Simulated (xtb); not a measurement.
# GFN2-xTB run of C3H5F2 (SMILES F[CH]CCF)

Aim: the adiabatic doublet–quartet gap of C3H5F2 at GFN2-xTB, from 2 runs. 

The calculation is run with xtb 6.7.1.

3 further runs of the same task are left out: 3 set aside as unsound or not needed.

### 1 The structure to begin with

C3H5F2 has 10 atoms, charge 0, and is taken as a doublet. SMILES: `F[CH]CCF`. Geometry: a rough force-field guess. This is one conformer, not always the lowest. The run starts from this shape.

Bond lengths: F1–C2 1.324 Å, C2–C3 1.474 Å, C3–C4 1.524 Å, C4–F5 1.312 Å, C2–H6 1.094 Å, C3–H7 1.069 Å, C3–H8 1.161 Å, C4–H9 1.149 Å, C4–H10 1.036 Å. Some angles: F1–C2–C3 120.5°, C2–C3–C4 114.2°, C3–C4–F5 111.8°, F1–C2–H6 113.1°, C3–C2–H6 126.2°, C2–C3–H7 111.5°, C2–C3–H8 108.1°, C4–C3–H7 112.3°, C4–C3–H8 104.0°, C3–C4–H9 105.8°.

### 2 An optimisation with harmonic vibrations at GFN2-xTB

The input, xtb.inp:

```
$chrg 0
$spin 1
$end
```

The input, mol.sdf:

```

     RDKit          3D

 10  9  0  0  0  0  0  0  0  0999 V2000
   -1.7306   -1.0325    1.3425 F   0  0  0  0  0  0  0  0  0  0  0  0
   -0.6251   -0.3238    1.1704 C   0  0  0  0  0  3  0  0  0  0  0  0
    0.2443   -0.5656    0.0043 C   0  0  0  0  0  0  0  0  0  0  0  0
    0.3628    0.6208   -0.9442 C   0  0  0  0  0  0  0  0  0  0  0  0
    0.8591    1.6763   -0.3433 F   0  0  0  0  0  0  0  0  0  0  0  0
   -0.5066    0.4745    1.9095 H   0  0  0  0  0  0  0  0  0  0  0  0
   -0.0245   -1.4670   -0.5041 H   0  0  0  0  0  0  0  0  0  0  0  0
    1.3278   -0.7277    0.3892 H   0  0  0  0  0  0  0  0  0  0  0  0
   -0.7147    0.9111   -1.2185 H   0  0  0  0  0  0  0  0  0  0  0  0
    0.8907    0.3828   -1.8029 H   0  0  0  0  0  0  0  0  0  0  0  0
  2  1  1  0
  3  2  1  0
  4  3  1  0
  5  4  1  0
  6  2  1  0
  7  3  1  0
  8  3  1  0
  9  4  1  0
 10  4  1  0
M  RAD  1   2   2
M  END
$$$$
```

The run is started by

```bash
$ xtb mol.sdf --gfn 2 --input xtb.inp --json --ohess > out.txt 2> xtb.err
```

Log (excerpt; [...] marks lines left out):

```text
* xtb version 6.7.1
[...]
          :  # basis functions                  25          :
[...]
          :  # electrons                        31          :
[...]
          :  Hamiltonian                  GFN2-xTB          :
[...]
          :  net charge                          0          :
          :  unpaired electrons                  1          :
[...]
   *** convergence criteria satisfied after 10 iterations ***
[...]
   *** GEOMETRY OPTIMIZATION CONVERGED AFTER 16 ITERATIONS ***
[...]
   *** convergence criteria satisfied after 3 iterations ***
[...]
         ::                     SUMMARY                     ::
         :::::::::::::::::::::::::::::::::::::::::::::::::::::
         :: total energy             -18.354320873898 Eh    ::
         :: gradient norm              0.000381265202 Eh/a0 ::
         :: HOMO-LUMO gap             10.051471194831 eV    ::
         ::.................................................::
         :: SCC energy               -18.489033054974 Eh    ::
         :: -> isotropic ES            0.022708042003 Eh    ::
         :: -> anisotropic ES         -0.000187842248 Eh    ::
         :: -> anisotropic XC         -0.002911063656 Eh    ::
         :: -> dispersion             -0.004030303190 Eh    ::
         :: repulsion energy           0.134712181076 Eh    ::
         :: add. restraining           0.000000000000 Eh    ::
         :: total charge               0.000000000000 e     ::
         :::::::::::::::::::::::::::::::::::::::::::::::::::::
[...]
        16        1.0000           -0.3326048              -9.0506 (HOMO)
        17                          0.0367801               1.0008 (LUMO)
[...]
     #   Z          covCN         q      C6AA      α(0)
     1   9 F        0.784    -0.194    11.169     3.948
     2   6 C        2.691     0.073    26.346     8.400
     3   6 C        3.802    -0.068    21.811     6.649
     4   6 C        3.607     0.108    19.296     6.346
     5   9 F        0.784    -0.249    11.749     4.049
     6   1 H        0.926     0.061     2.193     2.316
     7   1 H        0.924     0.073     2.057     2.243
     8   1 H        0.924     0.074     2.039     2.233
     9   1 H        0.924     0.063     2.168     2.302
    10   1 H        0.924     0.059     2.209     2.324
[...]
     #   Z sym  total        # sym  WBO       # sym  WBO       # sym  WBO
 ---------------------------------------------------------------------------
     1   9 F    1.154 --     2 C    1.092
[...]
molecular dipole:
                 x           y           z       tot (Debye)
 q only:        0.393      -0.523      -0.369
   full:        0.386      -0.507      -0.465       2.004
molecular quadrupole (traceless):
[...]
 projected vibrational frequencies (cm⁻¹)
eigval :       -0.00    -0.00    -0.00    -0.00     0.00     0.00
eigval :       55.12   109.55   236.10   390.25   433.43   516.62
eigval :      848.13   899.19   998.79  1036.52  1086.53  1156.15
eigval :     1176.03  1214.04  1271.39  1297.38  1323.96  1425.53
eigval :     1438.12  2943.85  2958.43  2985.49  2996.31  3129.59
 reduced masses (amu)
   1: 14.88   2: 14.81   3: 15.07   4: 15.39   5: 17.42   6: 10.03   7: 15.55   8: 11.10
   9:  9.65  10:  8.90  11:  8.77  12:  8.86  13:  7.44  14:  9.68  15:  7.04  16: 11.83
[...]
          | TOTAL ENERGY              -18.354320873898 Eh   |
          | TOTAL ENTHALPY            -18.274637370007 Eh   |
          | TOTAL FREE ENERGY         -18.311394640787 Eh   |
          | GRADIENT NORM               0.000381255469 Eh/α |
[...]
```

Standard error:

```text
normal termination of xtb
```

It also wrote vibspectrum:

```text
$vibrational spectrum
#  mode     symmetry     wave number   IR intensity    selection rules
#                         cm**(-1)      (km*mol⁻¹)        IR
     1                      -0.00         0.00000          -
     2                      -0.00         0.00000          -
     3                      -0.00         0.00000          -
     4                      -0.00         0.00000          -
     5                       0.00         0.00000          -
     6                       0.00         0.00000          -
     7        a             55.12         4.83441         YES
     8        a            109.55         7.86999         YES
     9        a            236.10        12.38048         YES
    10        a            390.25         1.44852         YES
    11        a            433.43        10.34474         YES
    12        a            516.62        21.17961         YES
    13        a            848.13         7.86452         YES
    14        a            899.19         2.88352         YES
    15        a            998.79        11.95741         YES
    16        a           1036.52        49.05309         YES
    17        a           1086.53        82.00595         YES
    18        a           1156.15        49.92302         YES
    19        a           1176.03        24.02655         YES
    20        a           1214.04         2.21850         YES
    21        a           1271.39        32.02909         YES
    22        a           1297.38        40.07323         YES
    23        a           1323.96        24.41205         YES
    24        a           1425.53         8.01028         YES
    25        a           1438.12         0.62113         YES
    26        a           2943.85        29.61642         YES
    27        a           2958.43        16.51001         YES
    28        a           2985.49        10.69637         YES
    29        a           2996.31        17.51270         YES
    30        a           3129.59        16.48868         YES
$end
```

Wall time 0.59 s (1 thread of Intel Xeon Platinum 8259CL at 2.50GHz (Skylake/Cascade Lake), shared host).

### 3 The quartet: a geometry optimisation at GFN2-xTB

The input, input.inp:

```
$opt
   engine=lbfgs
$end
```

The input, mol.coord:

```
$coord
     -3.500736543130     -1.376816659880      2.018699932631  f
     -1.051821560967     -0.754303079906      2.322737968823  c
      0.626425313052     -1.101407974477      0.131335965661  c
      0.497168046128      1.116884831438     -1.760468857701  c
      1.512083255881      3.248250235619     -0.698877412670  f
     -0.742057654618      0.583604119068      3.818834141689  h
      0.088023442885     -2.810665254201     -0.890873586932  h
      2.575205379073     -1.266777907643      0.785181204782  h
     -1.457375684573      1.561253929643     -2.266972150885  h
      1.610311219839      0.703393858108     -3.454116999636  h
$end
```

The run is started by

```bash
$ xtb mol.coord --molden -v -c 0 -u 3 -o sloppy -I input.inp --gfn 2 > xtb.out 2> xtb.err
```

Log:

```text
* xtb version 6.7.1
[...]
          :  # basis functions                  25          :
[...]
          :  # electrons                        31          :
[...]
          :  Hamiltonian                  GFN2-xTB          :
[...]
          :  net charge                          0          :
          :  unpaired electrons                  3          :
[...]
   *** convergence criteria satisfied after 12 iterations ***
[...]
   *** GEOMETRY OPTIMIZATION CONVERGED AFTER 10 CYCLES ***
[...]
   *** convergence criteria satisfied after 4 iterations ***
[...]
         ::                     SUMMARY                     ::
         :::::::::::::::::::::::::::::::::::::::::::::::::::::
         :: total energy             -18.165107526474 Eh    ::
         :: gradient norm              0.003456062807 Eh/a0 ::
         :: HOMO-LUMO gap             10.548331630821 eV    ::
         ::.................................................::
         :: HOMO orbital eigv.        -9.217612319820 eV    ::
         :: LUMO orbital eigv.         1.330719311002 eV    ::
         ::.................................................::
         :: SCC energy               -18.299536093547 Eh    ::
         :: -> isotropic ES            0.023590645014 Eh    ::
         :: -> anisotropic ES         -0.001783338123 Eh    ::
         :: -> anisotropic XC          0.004321225720 Eh    ::
         :: -> dispersion             -0.003859004852 Eh    ::
         :: repulsion energy           0.134428567073 Eh    ::
         :: add. restraining           0.000000000000 Eh    ::
         :: total charge               0.000000000362 e     ::
[...]
        17        1.0000           -0.3387410              -9.2176 (HOMO)
        18                          0.0489030               1.3307 (LUMO)
[...]
     #   Z          covCN         q      C6AA      α(0)
     1   9 f        0.784    -0.162    10.847     3.890
     2   6 c        2.693     0.077    26.254     8.386
     3   6 c        3.802    -0.040    21.281     6.568
     4   6 c        2.836    -0.095    30.373     9.031
     5   9 f        0.000    -0.247    12.160     4.062
     6   1 h        0.926     0.081     1.969     2.194
     7   1 h        0.922     0.099     1.795     2.095
     8   1 h        0.923     0.097     1.812     2.105
     9   1 h        0.926     0.093     1.853     2.129
    10   1 h        0.926     0.096     1.817     2.108
[...]
     #   Z sym  total        # sym  WBO       # sym  WBO       # sym  WBO
 ---------------------------------------------------------------------------
     1   9 f    1.182 --     2 c    1.101
     2   6 c    3.169 --     1 f    1.101     3 c    1.017     6 h    0.947
     3   6 c    3.957 --     4 c    1.077     2 c    1.017     8 h    0.916
                             7 h    0.901
     4   6 c    3.119 --     3 c    1.077     9 h    0.932    10 h    0.918
     5   9 f    0.140
     6   1 h    0.979 --     2 c    0.947
     7   1 h    0.980 --     3 c    0.901
     8   1 h    0.976 --     3 c    0.916
     9   1 h    0.962 --     4 c    0.932
    10   1 h    0.958 --     4 c    0.918
 ---------------------------------------------------------------------------
[...]
molecular dipole:
                 x           y           z       tot (Debye)
 q only:       -0.005      -1.127      -0.070
   full:        0.029      -1.025      -0.075       2.612
molecular quadrupole (traceless):
[...]
          | TOTAL ENERGY              -18.165107526474 Eh   |
          | GRADIENT NORM               0.003456062807 Eh/α |
          | HOMO-LUMO GAP              10.548331630821 eV   |
           -------------------------------------------------
[...]
```

Standard error:

```text
normal termination of xtb
```

Wall time 0.1 s (1 thread of Intel Xeon Platinum 8259CL at 2.50GHz (Skylake/Cascade Lake), shared host).

Steps, from the record of the run:

| step | energy from the first frame kept (eV) |
| --- | --- |
| 0 | 0.0000 |
| 1 | -6.0703 |
| 2 | -7.8048 |
| 3 | -8.0598 |
| 4 | -8.2185 |
| 5 | -8.2841 |
| 6 | -8.3475 |
| 7 | -8.3796 |
| 8 | -8.3920 |
| 9 | -8.3962 |
| 10 | -8.3975 |
| 11 | -8.3975 |

After the run. Bond lengths: F1–C2 1.344 Å, C2–C3 1.485 Å, C3–C4 1.474 Å, C2–H6 1.077 Å, C3–H7 1.106 Å, C3–H8 1.099 Å, C4–H9 1.075 Å, C4–H10 1.075 Å. Some angles: F1–C2–C3 116.9°, C2–C3–C4 114.0°, F1–C2–H6 113.5°, C3–C2–H6 123.0°, C2–C3–H7 107.5°, C2–C3–H8 108.1°, C4–C3–H7 109.2°, C4–C3–H8 110.1°, C3–C4–H9 122.1°, C3–C4–H10 120.3°.

### 4 What came out

Level: GFN2-xTB.

| quantity | value |
| --- | --- |
| run 1, GFN2-xTB: total energy at the end | -18.35432 Eh |
| run 1, GFN2-xTB: dipole moment | 2.00 D |
| run 1, GFN2-xTB: HOMO energy (partly filled) | -9.05 eV |
| run 1, GFN2-xTB: LUMO energy | 1.00 eV |
| run 1, GFN2-xTB: dispersion energy | -10.58 kJ/mol |
| run 1, GFN2-xTB: mean polarisability (D4 model) | 40.8 bohr³ |
| run 1, GFN2-xTB: lowest harmonic wavenumber | 55 cm⁻¹ |
| run 1, GFN2-xTB: highest harmonic wavenumber | 3130 cm⁻¹ |
| run 1, GFN2-xTB: zero-point energy | 191.0 kJ/mol |
| quartet: total energy at the end | -18.16511 Eh |
| quartet: dipole moment | 2.61 D |
| quartet: HOMO energy (partly filled) | -9.22 eV |
| quartet: LUMO energy | 1.33 eV |
| quartet: dispersion energy | -10.13 kJ/mol |
| quartet: mean polarisability (D4 model) | 42.6 bohr³ |
| adiabatic energy of the quartet above the doublet (no zero-point term) | 5.149 eV |

What this shows: The method runs without spin polarisation, so open shells lack the exchange term that lowers high spin: such gaps come out too high and can have the wrong sign. The adiabatic energy of the quartet above the doublet (no zero-point term) is 5.15 eV (119 kcal/mol). The second species lost a bond as it relaxed, so this leads to another structure. All 24 modes (run 1, GFN2-xTB) are real, so the shape is a minimum at this level. Bonds broke or formed on the way. Mulliken charges (quartet) run from -0.25 on F5 to +0.10 on H7.
